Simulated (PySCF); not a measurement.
Gas-phase reaction: 3 C4H6 (cyclic) ⇌ 3 C3H4 (propyne) + C3H6 (cyclic)

Computed with PySCF (xtb for GFN2) and rigid-rotor harmonic-oscillator thermochemistry at 1 bar. The comparison is the NASA 1993 polynomial table, which mixes measured and estimated data. † marks an energy on the PBE0/def2-TZVP geometry and frequencies; other levels use their own. MP2 and CCSD(T) freeze the core. 6-31G* has spherical d functions here. All species are closed-shell singlets. B3LYP is the form with VWN-RPA correlation. MP2 isn't extrapolated to the basis-set limit; its ΔH°(298 K) is 133.5 kJ in def2-SVP and 118.7 kJ in def2-TZVPP. CCSD(T) isn't extrapolated to the basis-set limit; its ΔH°(298 K) is 146.3 kJ in def2-SVP and 129.8 kJ in def2-TZVPP. The harmonic model lacks anharmonicity and excited electronic states, which grow with temperature; levels with a mode under 35 cm⁻¹ are left out. The table's entry may be an old estimate for C4H6 (cyclic) (not checked at source).

```
level                ΔH°(298 K), kJ  minus table  ΔG°(600 K), kJ
-------------------  --------------  -----------  --------------
table                         136.7            -            15.0
B3LYP/6-31G*                  154.7         18.0            33.6
CCSD(T)/def2-TZVPP†           129.8         -6.9            11.2
GFN2-xTB                      185.8         49.1            62.5
HF/def2-TZVP†                  68.6        -68.1           -50.0
MP2/def2-SVP†                 133.5         -3.2            14.9
MP2/def2-TZVPP†               118.7        -18.0             0.1
PBE/def2-SVP                  203.8         67.1            84.6
PBE/def2-TZVP†                157.4         20.7            38.7
PBE0/def2-SVP†                218.6         81.9            99.9
```
